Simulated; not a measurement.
Input (HSE06/def2-TZVPD):

Input:
```yaml
crystal:
  periodic: [false, false, false]
  atoms:
    - {symbol: C, position_ang: [-0.06202131, -0.12897927, 0.24357143]}
    - {symbol: C, position_ang: [-0.00836144, -0.78607026, -0.96303711]}
    - {symbol: C, position_ang: [-0.01037813, 0.73506140, -0.97201260]}
    - {symbol: C, position_ang: [-0.03390126, -0.02224928, 1.59714360]}
    - {symbol: H, position_ang: [0.77768823, -1.43566092, -1.33626297]}
    - {symbol: H, position_ang: [0.90443913, 1.34040822, -1.07804562]}
    - {symbol: H, position_ang: [-0.89271719, 1.26925688, -1.34476163]}
    - {symbol: H, position_ang: [0.07922200, -0.89460119, 2.23650899]}
    - {symbol: H, position_ang: [-0.18065935, 0.93402158, 2.08856936]}
basis:
  gaussian:
    orbitals: def2-TZVPD
hamiltonian:
  xc: {name: HSE06}
total_charge: -1
output: {forces: true}
```

End of the output:

```
mean field evaluation 16: about -4222.6528 eV, gradient 6.0e-4 eV
mean field -4222.65281246 eV, -155.1796286409 hartree, gradient 1.5e-5 eV, S^2 0.000000; 0 other end points of the search recorded, 0 dependent functions left out
the calculation of the forces begins
reference -4222.65286212 eV, -155.1796304660 hartree; 15, 15 occupied and 178, 178 virtual orbitals, 951 factors
Total energy: -4222.65286212 eV, -155.1796304660 hartree
Atom 0 at    -0.062021    -0.128979     0.243571 Å, force    -0.001132     0.071533    -0.063331 eV/Å
Atom 1 at    -0.008361    -0.786070    -0.963037 Å, force     0.029122     0.230528     0.035351 eV/Å
Atom 2 at    -0.010378     0.735061    -0.972013 Å, force    -0.041586    -0.226798     0.098967 eV/Å
Atom 3 at    -0.033901    -0.022249     1.597144 Å, force     0.000413    -0.013796    -0.083045 eV/Å
Atom 4 at     0.777688    -1.435661    -1.336263 Å, force     0.005814    -0.031817    -0.013629 eV/Å
Atom 5 at     0.904439     1.340408    -1.078046 Å, force     0.037613    -0.016129     0.000148 eV/Å
Atom 6 at    -0.892717     1.269257    -1.344762 Å, force    -0.026286    -0.015243     0.004939 eV/Å
Atom 7 at     0.079222    -0.894601     2.236509 Å, force    -0.003343    -0.048571     0.016188 eV/Å
Atom 8 at    -0.180659     0.934022     2.088569 Å, force    -0.000615     0.050293     0.004411 eV/Å
Dipole moment:     0.199193     0.259269     0.024865 e Å
```

It need not be the lowest isomer of its formula. Whether it binds its extra electron was not tested at this geometry.
